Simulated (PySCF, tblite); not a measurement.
# C₃H₅N: protonation, NMR shifts, electronic excitations

Aim: compute the protonation, NMR shifts, electronic excitations of C₃H₅N (`CCC#N`).

Computed with tblite 0.8.0 and PySCF 2.14.0 and routines of our own; the level stands in each step. Atoms count from 0.

## 1. The starting structure

9 atoms, charge 0, multiplicity 1; geometry from: start built from the parent or by distance geometry.

## 2. Geometry optimisation with GFN2-xTB

The job: settings as JSON, then the geometry in Å.

```
{"job": {"kind": "relax", "xc": "GFN2-xTB", "basis": "xTB"}, "charge": 0, "multiplicity": 1}
C     -0.892800     0.361700    -0.022700
C      0.265900    -0.523600    -0.264300
C      1.477500     0.115300     0.329600
N      2.399300     0.658100     0.746300
H     -1.538500     0.456900    -0.902100
H     -1.557400    -0.184800     0.726800
H     -0.636100     1.368000     0.409900
H      0.116800    -1.525200     0.236700
H      0.392300    -0.714300    -1.310500
```

On the command line:

```sh
$ OMP_NUM_THREADS=1 python redox_run.py task.json out
```

This one command runs all jobs of the session in turn.

Output:

```text
step      E/eV     max force
  0    -322.13598    3.059
  1    -322.32452    0.625
  2    -322.34897    0.901
  3    -322.35321    2.323
  4    -322.38487    0.390
  5    -322.39095    0.236
  6    -322.39558    0.177
  7    -322.39776    0.139
  8    -322.39934    0.100
  9    -322.40020    0.088
 10    -322.40103    0.096
 11    -322.40161    0.068
 12    -322.40195    0.050
 13    -322.40219    0.044
 14    -322.40252    0.072
 15    -322.40296    0.078
 16    -322.40347    0.071
 17    -322.40400    0.077
 18    -322.40469    0.103
 19    -322.40572    0.146
 20    -322.40721    0.163
 21    -322.40915    0.146
 22    -322.41151    0.136
 23    -322.41445    0.251
 24    -322.41811    0.310
 25    -322.42235    0.263
 26    -322.42778    0.232
 27    -322.42554    0.637
 28    -322.43580    0.414
 29    -322.44060    0.255
 30    -322.44740    0.150
 31    -322.45629    0.289
 32    -322.46021    0.235
 33    -322.46980    0.232
 34    -322.47701    0.219
 35    -322.48185    0.152
 36    -322.48127    0.294
 37    -322.48491    0.155
 38    -322.48595    0.128
 39    -322.48778    0.082
 40    -322.48894    0.067
 41    -322.48968    0.085
 42    -322.49009    0.057
 43    -322.49033    0.048
 44    -322.49054    0.035
 45    -322.49071    0.032
 46    -322.49083    0.041
 47    -322.49095    0.028
 48    -322.49104    0.020
 49    -322.49110    0.023
 50    -322.49114    0.023
 51    -322.49117    0.018
 52    -322.49119    0.009
```

Relaxation path: (not every step is listed)

| step | energy from step 0 (eV) | largest force (eV/Å) |
| --- | --- | --- |
| 0 | 0.0000 | 3.0588 |
| 1 | -0.1885 | 0.6248 |
| 2 | -0.2130 | 0.9012 |
| 3 | -0.2172 | 2.3234 |
| 4 | -0.2489 | 0.3905 |
| 5 | -0.2550 | 0.2360 |
| 6 | -0.2596 | 0.1768 |
| 7 | -0.2618 | 0.1394 |
| 8 | -0.2634 | 0.0998 |
| 11 | -0.2656 | 0.0677 |
| 14 | -0.2665 | 0.0719 |
| 17 | -0.2680 | 0.0769 |
| 20 | -0.2712 | 0.1629 |
| 23 | -0.2785 | 0.2509 |
| 26 | -0.2918 | 0.2318 |
| 29 | -0.3046 | 0.2552 |
| 32 | -0.3242 | 0.2348 |
| 35 | -0.3459 | 0.1524 |
| 38 | -0.3500 | 0.1282 |
| 41 | -0.3537 | 0.0851 |
| 44 | -0.3546 | 0.0349 |
| 47 | -0.3550 | 0.0275 |
| 48 | -0.3551 | 0.0201 |
| 49 | -0.3551 | 0.0231 |
| 50 | -0.3552 | 0.0233 |
| 51 | -0.3552 | 0.0182 |
| 52 | -0.3552 | 0.0090 |

Close pairs (by a distance rule), those that changed most:

| bond | before (Å) | after (Å) | change (Å) |
| --- | --- | --- | --- |
| C0–H5 | 1.141 | 1.088 | -0.054 |
| C0–C1 | 1.478 | 1.530 | +0.052 |
| C1–C2 | 1.493 | 1.441 | -0.052 |
| C0–H6 | 1.125 | 1.088 | -0.038 |
| C1–H7 | 1.130 | 1.094 | -0.036 |
| C1–H8 | 1.071 | 1.094 | +0.023 |
| C0–H4 | 1.095 | 1.087 | -0.008 |
| C2–N3 | 1.148 | 1.143 | -0.005 |

The final coordinates are the input of the step that follows.

## 3. Vibrational analysis with GFN2-xTB

The job: settings as JSON, then the geometry in Å.

```
{"job": {"kind": "ir", "xc": "GFN2-xTB", "basis": "xTB"}, "charge": 0, "multiplicity": 1}
C     -0.951836     0.342662     0.012475
C      0.307619    -0.453353    -0.336056
C      1.433882    -0.003501     0.442674
N      2.318630     0.363018     1.066403
H     -1.792809    -0.016908    -0.575360
H     -1.192367     0.232967     1.067385
H     -0.805238     1.399293    -0.199035
H      0.155147    -1.517292    -0.133622
H      0.554095    -0.334898    -1.395224
```

Output:

```text
mode    cm-1     km/mol
  1     188.6      1.14
  2     201.0      4.80
  3     390.8      3.69
  4     534.8      6.11
  5     806.9     16.23
  6     898.3     11.52
  7    1059.2      0.70
  8    1064.8      0.54
  9    1077.6      4.94
 10    1212.9      0.59
 11    1302.5      3.50
 12    1410.1      1.76
 13    1431.6      4.68
 14    1492.6      4.30
 15    1497.2      5.11
 16    2417.0    185.53
 17    2956.6     13.71
 18    2967.7     13.23
 19    3043.1     31.83
 20    3044.7     28.95
 21    3049.1     16.53
ZPE 191.685  H(298)-E 206.649  G(298)-E 121.312 kJ/mol  S 286.22 J/(mol K)
```

The strongest bands and the atoms that carry them (share of the mass-weighted mode):

| cm⁻¹ | km/mol | atoms |
| --- | --- | --- |
| 807 | 16.2 | H7 24 %, H8 24 %, H6 16 %, H5 16 % |
| 898 | 11.5 | H4 26 %, C1 25 %, N3 18 %, C0 15 % |
| 2417 | 185.5 | C2 60 %, N3 39 % |
| 2957 | 13.7 | H8 53 %, H7 37 % |
| 2968 | 13.2 | H7 55 %, H8 40 % |
| 3043 | 31.8 | H4 81 % |
| 3045 | 28.9 | H6 46 %, H5 44 % |
| 3049 | 16.5 | H6 43 %, H5 42 %, H4 12 % |

## 4. Relaxing the molecule at PBE0-D3(BJ)/def2-SVP

The job, as its differences from that of step 3:

```diff
@@ -1,2 +1,2 @@
-{"job": {"kind": "ir", "xc": "GFN2-xTB", "basis": "xTB"}, "charge": 0, "multiplicity": 1}
+{"job": {"xc": "PBE0", "basis": "def2-SVP", "d3": "d3bj", "grid": 1, "kind": "geom"}, "charge": 0, "multiplicity": 1}
 C     -0.951836     0.342662     0.012475
```

Output:

```text
step   0  E = -171.73203065  max force = 0.028626
step   1  E = -171.73334179  max force = 0.001899
step   2  E = -171.73335391  max force = 0.000160
optimisation converged
```

Run time: 5.2 s. Hardware: 1 thread of Arm Neoverse V1, shared host.

Relaxation path:

| step | energy from step 0 (eV) | largest force component (eV/Å) |
| --- | --- | --- |
| 0 | 0.0000 | 1.4720 |
| 1 | -0.0357 | 0.0977 |
| 2 | -0.0360 | 0.0082 |

Distances of close pairs at the start and the end, largest changes first:

| bond | before (Å) | after (Å) | change (Å) |
| --- | --- | --- | --- |
| C1–C2 | 1.441 | 1.459 | +0.018 |
| C2–N3 | 1.143 | 1.157 | +0.014 |
| C0–H4 | 1.087 | 1.099 | +0.012 |
| C0–H6 | 1.088 | 1.099 | +0.012 |
| C0–H5 | 1.088 | 1.099 | +0.012 |
| C1–H7 | 1.094 | 1.102 | +0.008 |
| C1–H8 | 1.094 | 1.102 | +0.008 |
| C0–C1 | 1.530 | 1.527 | -0.003 |

The next job starts from the end point, and lists it.

| at the end point | value |
| --- | --- |
| point group (found at 0.08 Å tolerance) | Cs |
| rotational constants (GHz, main isotopes) | 28.112, 4.690, 4.232 |
| dipole moment (D) | 3.90 |

## 5. Harmonic vibrations (C3H5N): PBE0-D3(BJ)/def2-SVP

The job: settings as JSON, then the geometry in Å.

```
{"job": {"xc": "PBE0", "basis": "def2-SVP", "d3": "d3bj", "grid": 2, "kind": "hessian"}, "charge": 0, "multiplicity": 1}
C     -0.963605     0.341172     0.002415
C      0.306588    -0.441544    -0.321440
C      1.460816    -0.000899     0.455161
N      2.362385     0.364515     1.082145
H     -1.800155    -0.030615    -0.606299
H     -1.234766     0.234286     1.062362
H     -0.833475     1.412199    -0.208271
H      0.162843    -1.517570    -0.131037
H      0.562743    -0.347833    -1.389306
```

Output:

```text
coarse grid: 7424 points
cycle   1  E = -171.6645814221  dE =  2.722e-01  |g| = 4.181e-01  |ddm| = 3.047e+00
cycle   2  E = -171.5232024189  dE =  1.414e-01  |g| = 9.027e-01  |ddm| = 1.057e+00
cycle   3  E = -171.7080884243  dE = -1.849e-01  |g| = 8.903e-02  |ddm| = 6.899e-01
cycle   4  E = -171.7099699829  dE = -1.882e-03  |g| = 2.863e-02  |ddm| = 9.772e-02
cycle   5  E = -171.7101630879  dE = -1.931e-04  |g| = 5.631e-03  |ddm| = 2.953e-02
cycle   6  E = -171.7101715046  dE = -8.417e-06  |g| = 8.349e-04  |ddm| = 7.250e-03
final grid: 71480 points
cycle   7  E = -171.7333554332  dE = -1.344e-05  |g| = 5.251e-03  |ddm| = 1.735e-02
cycle   8  E = -171.7333540521  dE =  1.381e-06  |g| = 5.785e-03  |ddm| = 9.674e-03
cycle   9  E = -171.7333625691  dE = -8.517e-06  |g| = 1.007e-03  |ddm| = 5.116e-03
cycle  10  E = -171.7333627779  dE = -2.088e-07  |g| = 2.937e-04  |ddm| = 8.838e-04
cycle  11  E = -171.7333627969  dE = -1.897e-08  |g| = 3.481e-05  |ddm| = 2.390e-04
cycle  12  E = -171.7333627972  dE = -3.132e-10  |g| = 8.001e-06  |ddm| = 4.896e-05
cycle  13  E = -171.7333627972  dE = -1.381e-11  |g| = 1.858e-06  |ddm| = 1.057e-05
converged SCF energy = -171.7333627972

mode    cm-1
  1     211.7
  2     226.1
  3     397.9
  4     554.6
  5     786.2
  6     864.2
  7    1045.4
  8    1094.8
  9    1095.7
 10    1273.2
 11    1342.0
 12    1399.9
 13    1439.8
 14    1468.3
 15    1477.1
 16    2411.6
 17    3072.6
 18    3077.3
 19    3128.9
 20    3175.0
 21    3177.1
ZPE 195.706  H(298)-E 210.438  G(298)-E 125.626 kJ/mol  S 284.46 J/(mol K)
```

Wall time 54 s (1 thread of Arm Neoverse V1, shared host); peak memory 1.2 GiB.

Zero-point energy 195.71 kJ/mol (xTB gave 191.69).

## 6. Single point (C3H5N): wB97X-D3(BJ)/def2-TZVP

Geometry: PBE0-D3(BJ)/def2-SVP.

The job, as its differences from that of step 5:

```diff
@@ -1,2 +1,2 @@
-{"job": {"xc": "PBE0", "basis": "def2-SVP", "d3": "d3bj", "grid": 2, "kind": "hessian"}, "charge": 0, "multiplicity": 1}
+{"job": {"kind": "sp", "xc": "wB97X", "basis": "def2-TZVP", "d3": "d3bj", "grid": 2}, "charge": 0, "multiplicity": 1}
 C     -0.963605     0.341172     0.002415
```

Output:

```text
coarse grid: 7424 points
cycle   1  E = -172.1552302875  dE =  4.020e-01  |g| = 4.944e-01  |ddm| = 2.134e+00
cycle   2  E = -172.0999995774  dE =  5.523e-02  |g| = 7.699e-01  |ddm| = 1.001e+00
cycle   3  E = -172.2197289313  dE = -1.197e-01  |g| = 3.478e-02  |ddm| = 5.661e-01
cycle   4  E = -172.2200998974  dE = -3.710e-04  |g| = 1.359e-02  |ddm| = 5.803e-02
cycle   5  E = -172.2201472041  dE = -4.731e-05  |g| = 3.621e-03  |ddm| = 1.442e-02
cycle   6  E = -172.2201515931  dE = -4.389e-06  |g| = 9.290e-04  |ddm| = 6.563e-03
final grid: 71480 points
cycle   7  E = -172.2075665497  dE = -3.007e-05  |g| = 2.329e-03  |ddm| = 4.851e-02
cycle   8  E = -172.2075670294  dE = -4.797e-07  |g| = 2.009e-03  |ddm| = 3.677e-03
cycle   9  E = -172.2075678237  dE = -7.942e-07  |g| = 6.105e-04  |ddm| = 1.539e-03
cycle  10  E = -172.2075678927  dE = -6.906e-08  |g| = 2.484e-04  |ddm| = 4.721e-04
cycle  11  E = -172.2075679062  dE = -1.351e-08  |g| = 1.978e-05  |ddm| = 2.227e-04
cycle  12  E = -172.2075679065  dE = -2.394e-10  |g| = 6.587e-06  |ddm| = 5.557e-05
converged SCF energy = -172.2075679065
```

It took 4.3 s on 1 thread of Arm Neoverse V1, shared host; peak memory 0.57 GiB.

## 7. Geometry optimisation with GFN2-xTB

This step treats C3H6N+, `CCC#[NH+]`.

The job: settings as JSON, then the geometry in Å.

```
{"job": {"kind": "relax", "xc": "GFN2-xTB", "basis": "xTB"}, "charge": 1, "multiplicity": 1}
C     -0.947400     0.335100    -0.002900
C      0.295900    -0.432900    -0.344500
C      1.478300    -0.008500     0.458400
N      2.359900     0.379100     1.061500
H     -1.803400    -0.034500    -0.595000
H     -1.245800     0.232600     1.053600
H     -0.833100     1.418000    -0.219300
H      0.174300    -1.508600    -0.126000
H      0.571800    -0.354700    -1.390500
H      2.519600    -0.327700     1.847900
```

Output:

```text
step      E/eV     max force
  0    -322.86640    7.880
  1    -322.59603   10.246
  2    -323.32189    3.123
  3    -323.43286    2.852
  4    -323.54713    1.816
  5    -323.79986    1.836
  6    -323.87456    1.434
  7    -323.95380    0.734
  8    -323.99952    0.575
  9    -324.02116    0.550
 10    -324.03652    0.478
 11    -324.05029    0.529
 12    -324.06128    0.365
 13    -324.07502    0.267
 14    -324.08368    0.304
 15    -324.10054    0.364
 16    -324.11073    0.321
 17    -324.11682    0.246
 18    -324.12027    0.187
 19    -324.12272    0.147
 20    -324.12423    0.108
 21    -324.12485    0.061
 22    -324.12517    0.052
 23    -324.12551    0.059
 24    -324.12591    0.075
 25    -324.12623    0.049
 26    -324.12644    0.058
 27    -324.12664    0.061
 28    -324.12690    0.051
 29    -324.12717    0.054
 30    -324.12740    0.052
 31    -324.12765    0.069
 32    -324.12806    0.083
 33    -324.12880    0.088
 34    -324.12978    0.100
 35    -324.13045    0.068
 36    -324.13082    0.053
 37    -324.13104    0.041
 38    -324.13121    0.054
 39    -324.13141    0.056
 40    -324.13157    0.035
 41    -324.13168    0.025
 42    -324.13176    0.031
 43    -324.13183    0.032
 44    -324.13190    0.026
 45    -324.13195    0.016
 46    -324.13199    0.018
 47    -324.13202    0.020
 48    -324.13206    0.019
 49    -324.13210    0.017
 50    -324.13214    0.017
 51    -324.13217    0.018
 52    -324.13222    0.024
 53    -324.13231    0.032
 54    -324.13245    0.035
 55    -324.13259    0.039
 56    -324.13268    0.032
 57    -324.13272    0.019
 58    -324.13274    0.014
 59    -324.13276    0.011
 60    -324.13278    0.007
```

Along the way: (not every step is listed) (the energy doesn't fall at every step)

| step | energy from step 0 (eV) | largest force (eV/Å) |
| --- | --- | --- |
| 0 | 0.0000 | 7.8796 |
| 1 | 0.2704 | 10.2462 |
| 2 | -0.4555 | 3.1226 |
| 3 | -0.5665 | 2.8519 |
| 4 | -0.6807 | 1.8162 |
| 5 | -0.9335 | 1.8359 |
| 6 | -1.0082 | 1.4342 |
| 7 | -1.0874 | 0.7343 |
| 8 | -1.1331 | 0.5755 |
| 12 | -1.1949 | 0.3654 |
| 16 | -1.2443 | 0.3210 |
| 20 | -1.2578 | 0.1082 |
| 24 | -1.2595 | 0.0750 |
| 28 | -1.2605 | 0.0511 |
| 32 | -1.2617 | 0.0834 |
| 36 | -1.2644 | 0.0530 |
| 40 | -1.2652 | 0.0348 |
| 44 | -1.2655 | 0.0265 |
| 48 | -1.2657 | 0.0193 |
| 52 | -1.2658 | 0.0239 |
| 55 | -1.2662 | 0.0389 |
| 56 | -1.2663 | 0.0316 |
| 57 | -1.2663 | 0.0190 |
| 58 | -1.2663 | 0.0140 |
| 59 | -1.2664 | 0.0110 |
| 60 | -1.2664 | 0.0072 |

Distances of close pairs at the start and the end, largest changes first:

| bond | before (Å) | after (Å) | change (Å) |
| --- | --- | --- | --- |
| C1–C2 | 1.491 | 1.393 | -0.098 |
| N3–H9 | 1.069 | 1.002 | -0.068 |
| C0–C1 | 1.501 | 1.545 | +0.044 |
| C0–H6 | 1.110 | 1.086 | -0.024 |
| C0–H4 | 1.105 | 1.086 | -0.018 |
| C0–H5 | 1.103 | 1.086 | -0.016 |
| C2–N3 | 1.136 | 1.149 | +0.013 |
| C1–H8 | 1.085 | 1.098 | +0.013 |

The end geometry stands in the next job.

## 8. Harmonic vibrations with GFN2-xTB

The job: settings as JSON, then the geometry in Å.

```
{"job": {"kind": "ir", "xc": "GFN2-xTB", "basis": "xTB"}, "charge": 1, "multiplicity": 1}
C     -0.956715     0.359375     0.000929
C      0.269364    -0.505353    -0.366101
C      1.338493    -0.239658     0.486632
N      2.179687     0.025249     1.223678
H     -1.763066     0.114492    -0.684392
H     -1.291229     0.156270     1.014225
H     -0.731306     1.417699    -0.094480
H      0.018287    -1.571534    -0.295133
H      0.581414    -0.301035    -1.398392
H      2.925200     0.242477     1.856354
```

Output:

```text
mode    cm-1     km/mol
  1     164.5      4.17
  2     179.4      0.36
  3     345.5      5.09
  4     449.1    108.11
  5     490.1    192.10
  6     565.4     77.56
  7     769.5     20.99
  8     922.6     21.85
  9    1009.5      0.06
 10    1036.1     29.35
 11    1057.8      3.66
 12    1140.8      0.06
 13    1231.5     48.46
 14    1325.6     73.01
 15    1400.2      8.57
 16    1461.4     23.95
 17    1463.5     16.92
 18    2347.9    385.33
 19    2912.5     25.06
 20    2926.9     26.48
 21    3071.3      1.33
 22    3072.2      0.92
 23    3073.7      1.06
 24    3509.7    744.33
ZPE 214.888  H(298)-E 231.510  G(298)-E 143.268 kJ/mol  S 295.97 J/(mol K)
```

The strongest bands and the atoms that carry them (share of the mass-weighted mode):

| cm⁻¹ | km/mol | atoms |
| --- | --- | --- |
| 449 | 108.1 | H9 36 %, C2 36 %, N3 18 % |
| 490 | 192.1 | H9 84 % |
| 565 | 77.6 | H9 50 %, C2 31 % |
| 1036 | 29.4 | C1 35 %, C0 28 %, H6 11 %, H4 11 % |
| 1232 | 48.5 | C1 37 %, H8 23 %, H7 23 % |
| 1326 | 73.0 | H8 42 %, H7 42 %, C1 14 % |
| 2348 | 385.3 | C2 62 %, N3 30 % |
| 3510 | 744.3 | H9 89 %, N3 10 % |

(Part 1 of 3 ends here.)
